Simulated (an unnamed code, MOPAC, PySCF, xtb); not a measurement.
Complex: CH4O (SMILES CO) (first 6 atoms) with CH4O (SMILES CO); geometry from B3LYP-D3(BJ)/def2-TZVP, rigid monomers moved along the line of their centres of mass till O2···H12 is 2.16 Å.
(charge 0, multiplicity 1):
```json
[
 {"atom": "C", "x (Å)": "0.3047", "y (Å)": "-0.5928", "z (Å)": "-0.1516"},
 {"atom": "O", "x (Å)": "-0.6332", "y (Å)": "0.2390", "z (Å)": "0.5350"},
 {"atom": "H", "x (Å)": "0.0647", "y (Å)": "-1.6530", "z (Å)": "-0.0359"},
 {"atom": "H", "x (Å)": "1.2762", "y (Å)": "-0.4058", "z (Å)": "0.3010"},
 {"atom": "H", "x (Å)": "0.3547", "y (Å)": "-0.3419", "z (Å)": "-1.2145"},
 {"atom": "H", "x (Å)": "-1.5125", "y (Å)": "0.0886", "z (Å)": "0.1731"},
 {"atom": "C", "x (Å)": "0.5192", "y (Å)": "0.5061", "z (Å)": "4.2017"},
 {"atom": "O", "x (Å)": "-0.1711", "y (Å)": "-0.5226", "z (Å)": "3.5190"},
 {"atom": "H", "x (Å)": "1.4291", "y (Å)": "0.8192", "z (Å)": "3.6742"},
 {"atom": "H", "x (Å)": "0.8105", "y (Å)": "0.1153", "z (Å)": "5.1771"},
 {"atom": "H", "x (Å)": "-0.1071", "y (Å)": "1.3923", "z (Å)": "4.3615"},
 {"atom": "H", "x (Å)": "-0.4213", "y (Å)": "-0.1937", "z (Å)": "2.6406"}
]
```

| level | interaction energy (meV) | cost |
|---|---|---|
| AM1 | -116.5 | - |
| PM3 | -57.8 | - |
| PM7 | -200.4 | - |
| GFN2-xTB | -186.5 | - |
| HF/3-21G (no counterpoise) | -385.0 | - |
| PBE-D3(BJ)/def2-TZVPPD | -234.6 | ×1 |
| r2SCAN-D3(BJ)/def2-TZVPPD | -230.1 | ×2 |
| B3LYP/3-21G (no counterpoise) | -453.7 | - |
| B3LYP/6-31G* | -211.8 | - |
| B3LYP/6-31G* (no counterpoise) | -283.2 | - |
| B3LYP/def2-TZVPPD | -182.1 | ×1 |
| PBE0-D4/def2-TZVPPD | -231.1 | ×1 |
| M06-2X/6-31G* (no counterpoise) | -298.9 | - |
| CCSD(T)/aug-cc-pVDZ | -211.3 | ×10 |

The rows run from -453.7 (B3LYP/3-21G (no counterpoise)) to -57.8 meV (PM3).

Interaction energies are E(AB) − E(A) − E(B) at the monomers' geometry in the complex; basis-set methods are counterpoise corrected. Rows marked so take none.

Cores are frozen in the correlated methods. Rows in 3-21G, 6-31G* carry no dispersion term and start afresh at each structure (6-31G* with six Cartesian d functions). The state that AM1, PM3, PM7 reach isn't checked; PM7 holds dispersion and hydrogen-bond terms.

Programs: unnamed code; MOPAC for AM1, PM3, PM7 (differences of heats of formation); PySCF for 3-21G rows, 6-31G* rows, the dispersion terms; xtb for the GFN methods.

Costs are rough ratios of core time to PBE/def2-TZVPPD (about 11 s over the structures, on one shared machine); a dash marks a level with no comparable run of its own.
